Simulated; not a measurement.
in.yaml

```yaml
crystal:
  periodic: [false, false, false]
  atoms:
    - {symbol: C, position_ang: [0.000000, 0.000000, 1.555967]}
    - {symbol: B, position_ang: [0.000000, 0.000000, -0.174033]}
    - {symbol: O, position_ang: [0.000000, 0.000000, -1.381933]}
basis:
  gaussian: {orbitals: cc-pVTZ}
magnetization: {spin_polarized: false, initial_magnetization: 1}
correlation: {active_space: {ras: {orbitals: [6, 1, 80], electrons: 13, max_holes: 2, max_particles: 2}, fixed_orbitals: true}}
accuracy: high
output: {forces: true}
```

```sh
$ dft run in.yaml --threads 1 --pin off --events-out ev --progress --plain --max-ram 2393MiB
```

The program prints:

```
1327 factors; integrals over basis functions are off by at most 3.2e-9 eV
mean field evaluation 1: about -3731.0817 eV, gradient 4.6e1 eV
mean field evaluation 2: about -3731.0836 eV, gradient 4.6e1 eV
mean field evaluation 4: about -3736.2048 eV, gradient 1.0e1 eV
mean field evaluation 8: about -3736.7078 eV, gradient 6.0e-1 eV
mean field evaluation 16: about -3735.4174 eV, gradient 1.1e1 eV
mean field evaluation 32: about -3732.8150 eV, gradient 9.6e0 eV
mean field -3736.70941490 eV, -137.3215381648 hartree, gradient 8.8e-8 eV, S^2 0.750000; 2 other end points of the search recorded, 0 dependent functions left out
reference -3736.70941490 eV, -137.3215381648 hartree; 10, 9 occupied and 80, 81 virtual orbitals, 1327 factors
Error: with the densities for the forces the run needs 4.72 GiB of the host's memory, and 2.33 GiB are given
refused for memory
```

The run gave no result to rely on (out of memory).

Ran on 1 thread of Intel Xeon Platinum 8488C, shared host: 1.9 s wall, 0.18 GiB peak host memory.
